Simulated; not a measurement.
Input file for the program: R-CCSD(T)/cc-pVDZ on H2O2 (SMILES OO), a point of a torsion scan.

Input:
```yaml
crystal:
  periodic: [false, false, false]
  atoms:
    - {symbol: O, position_ang: [-0.65429504, 0.37331147, 0.27009459]}
    - {symbol: O, position_ang: [0.64761420, 0.38227933, -0.28342965]}
    - {symbol: H, position_ang: [-1.11364185, -0.38083231, -0.12407654]}
    - {symbol: H, position_ang: [0.54778741, 0.16395172, -1.22016332]}
basis:
  gaussian:
    orbitals: cc-pVDZ
magnetization: {spin_polarized: false}
correlation: {method: ccsd_t, electrons: outside_noble_gas}
scf: {lower_state_search: off}
```

Program output:

```
WARN dft: RAYON_NUM_THREADS=2 ignored (pool sized by the plan → 2); use --threads N
Functional definition: HF
these checks for a lower state are left out or cut short: stability, starts, cluster_reference, orbital_swaps, neighbouring_geometries, increment
integrals: 0.01 GiB planned
354 factors; integrals over basis functions are off by at most 1.1e-3 eV
mean field: 0.06 GiB planned
mean field evaluation 1: about -4101.8811 eV, gradient 2.2e1 eV
mean field evaluation 2: about -4101.8832 eV, gradient 2.2e1 eV
mean field evaluation 4: about -4102.8481 eV, gradient 1.8e0 eV
mean field evaluation 8: about -4102.8561 eV, gradient 2.5e-5 eV
mean field -4102.85606496 eV, -150.7771793714 hartree, gradient 1.5e-6 eV, S^2 0.000000; 0 other end points of the search recorded, 0 dependent functions left out
2 core orbitals not correlated
reference -4102.85606496 eV, -150.7771793714 hartree; 7, 7 occupied and 29, 29 virtual orbitals, 354 factors
second order -10.43044790 eV of doubles, -0.00000000 eV of singles
coupled cluster: 0.07 GiB planned
cycle   1  -10.52164658 eV  change   -9.1e-2 eV  update   5.6e-2
cycle   2  -10.78076060 eV  change   -2.6e-1 eV  update   1.8e-2
cycle   3  -10.82486432 eV  change   -4.4e-2 eV  update   7.2e-3
cycle   4  -10.82487644 eV  change   -1.2e-5 eV  update   1.9e-3
cycle   5  -10.82569543 eV  change   -8.2e-4 eV  update   8.4e-4
cycle   6  -10.82539437 eV  change    3.0e-4 eV  update   3.1e-4
cycle   7  -10.82523512 eV  change    1.6e-4 eV  update   9.9e-5
cycle   8  -10.82522551 eV  change    9.6e-6 eV  update   3.4e-5
cycle   9  -10.82522775 eV  change   -2.2e-6 eV  update   1.3e-5
perturbative correction -0.23766468 eV, -0.0087340158 hartree
Total energy: -4113.91895738 eV, -151.1837331693 hartree
Checks for a lower state left out: stability, starts, cluster_reference, orbital_swaps, neighbouring_geometries, increment
```

The run converged.

Cost: roughly 0.25 core-seconds.
